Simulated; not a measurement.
**Reading a saddle point**

A first-order saddle point of AlH₂OF, singlet, PBE0-D4/def2-TZVP, with one imaginary mode of 1303i cm⁻¹:

```csv
atom,x (Å),y (Å),z (Å)
Al1,0.6279,0.2511,-0.2629
F2,-0.0085,-1.5299,-0.2418
H3,1.0881,-1.3382,-0.7407
O4,-0.4233,1.3742,0.4254
H5,-1.2842,1.2429,0.8201
```

Computed with an electronic-structure code (basis: def2-TZVPP and def2-QZVPP); correlated methods freeze the cores. Extrapolation: Hartree–Fock as exp(−7.88 √X), correlation as X^−2.97.

Task: Which contacts change along the imaginary mode, and what lies on either side? (A judgement: the text doesn't fix the answer.)

Result: By the calculation: The step is AlH₂OF ([OH][AlH][F]) → AlHO ([OH][Al]) + HF, with the molecules in contact on both sides. Shortening one way: F2–H3; lengthening the same way: Al1–F2, Al1–H3.
```
  pair  one side (Å)  saddle (Å)  other side (Å)
 F2–H3          2.78        1.22            0.93
Al1–F2          1.65        1.89            3.45
Al1–H3          1.56        1.72            2.52
```

Task: Which side is lower, and how far does the saddle lie above each? (Judge from chemistry; the value comes from the calculation.)

Result: Computed: The side with Al1–F2, Al1–H3 short is lower by 2.459 eV; the saddle lies 3.457 eV above it and 0.998 eV above the other (CCSD(T) at an estimated basis limit (MP2 extrapolated from triple and quadruple zeta, plus CCSD(T) − MP2 in triple zeta); electronic energies).

The T1 diagnostic stays at or below 0.017. The restricted Hartree–Fock reference is unstable towards an unrestricted one at one or more of these structures.

Labels in which every atom is bracketed show which atoms are joined, not bond orders.

For scale, one of the runs: CCSD(T)/def2-TZVPP, 132 basis functions (an equivalent command: `dft run in.yaml --threads 2`). The run took 4 s on 2 CPU threads (shared host), with 0.73 GiB of host memory at its peak.
